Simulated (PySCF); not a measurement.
# The electron affinity along the halogens

All values are computed (PySCF 2.14, energy differences of UHF-based or UKS calculations, no spin-orbit coupling). Values in eV. The last column holds reference values (measured affinities from photodetachment; the arrow runs from anion to atom). Unmarked ones compare directly (S terms, centres of terms, or small fine structure); those marked * lie between the lowest fine-structure levels and include a spin-orbit shift.

| element | configurations | LDA | PBE | PBE0 | r2SCAN | SCS-MP2 (valence and next inner shell) | CCSD (valence and next inner shell) | reference |
| --- | --- | --- | --- | --- | --- | --- | --- | --- |
| F (aug-cc-pwCVDZ, non-relativistic) | [Ne] → [He] 2s2 2p5 | 4.149 | 3.694 | 3.300 | 3.371 | 3.370 | 3.127 | 3.401 |
| Cl (aug-cc-pwCVDZ, non-relativistic) | [Ar] → [Ne] 3s2 3p5 | 3.974 | 3.709 | 3.634 | 3.688 | 3.464 | 3.361 | 3.613 * |
| Br (aug-cc-pwCVDZ-PP with ECP10MDF, ECP) | [Kr] → [Ar] 3d10 4s2 4p5 | 3.753 | 3.493 | 3.453 | 3.522 | 3.272 | 3.201 | 3.364 * |
| I (aug-cc-pwCVDZ-PP with ECP28MDF, ECP) | [Xe] → [Kr] 4d10 5s2 5p5 | 3.552 | 3.303 | 3.301 | 3.334 | 3.105 | 3.040 | 3.059 * |
| At (aug-cc-pwCVDZ-PP with ECP60MDF, ECP) | [Rn] → [Xe] 4f14 5d10 6s2 6p5 | 3.387 | 3.123 | 3.110 | 3.125 | 2.919 | 2.864 | 2.416 * |

The highest occupied level of the anion is positive for F⁻ at LDA, PBE, r2SCAN; Cl⁻ at LDA, PBE, r2SCAN; Br⁻ at PBE, so there the basis helps to hold the electron.

"Valence" correlates the outer s and p shells and, in groups 3 to 12 and the f block, the outer d or f shell, open or full, or the next shell where the ion has no valence electron left; the wider scheme adds the next inner shell.
